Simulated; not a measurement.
**How an unstable Ti2Ru structure lowers its energy**

Theory: DFT PBE, scalar-relativistic, plane waves, PAW. Settings: cutoff 420 eV, Γ-centred meshes no coarser than 0.19 Å⁻¹ for metals and 0.3 Å⁻¹ for insulators (2π included), Gaussian smearing.

The start was the cubic Laves (C15) type (Fd-3m, No. 227), relaxed within its symmetry. A cell of 6 atoms (1 times the primitive one) was then disturbed at random, relaxed without symmetry and relaxed once more on a fine mesh. For metals, differences of a few meV/atom aren't resolved.

Before:

```cif
data_structure
_symmetry_space_group_name_H-M 'Fd-3m:1'
_symmetry_Int_Tables_number 227
_cell_length_a 7.1803
_cell_length_b 7.1803
_cell_length_c 7.1803
_cell_angle_alpha 90.000
_cell_angle_beta 90.000
_cell_angle_gamma 90.000
_cell_volume 370.19
loop_
_atom_site_label
_atom_site_type_symbol
_atom_site_symmetry_multiplicity
_atom_site_Wyckoff_symbol
_atom_site_fract_x
_atom_site_fract_y
_atom_site_fract_z
_atom_site_occupancy
Ti1 Ti 16 c 0.12500 0.12500 0.12500 1
Ru1 Ru 8 b 0.00000 0.00000 0.50000 1
```

After:

Space group C2/m (No. 12). a = 9.177 Å, b = 4.613 Å, c = 5.248 Å, α = 90.00°, β = 123.78°, γ = 90.00°
```csv
atom,site,symmetry,x,y,z
Ti,4i,m,0.1537,0.5000,0.3398
Ti,2a,2/m,0.0000,0.0000,0.0000
Ti,2c,2/m,0.0000,0.0000,0.5000
Ru,4i,m,0.8341,0.5000,0.1676
```

Q: Is this a distortion of the same structure or a reconstruction, and what lowers the energy?

A: A reconstruction, from Fd-3m (No. 227) to C2/m (No. 12). Each Ti has on average 8.5 Ti contacts in place of 6, longer on average (2.54 → 2.89 Å); each Ru has on average 9 Ti contacts in place of 12, shorter on average (2.98 → 2.83 Å); each Ru has on average 3 Ru contacts in place of 4, shorter on average (3.11 → 2.89 Å).

Q: What does it gain?

A: 532 meV/atom, with the volume going from 15.42 to 15.39 Å³/atom. Against the elements the energy goes from 0.20 to -0.33 eV/atom.

Cost: 4 runs of about 9.5 core-minutes in all, on Intel Xeon 6975P-C (Granite Rapids) (shared hosts).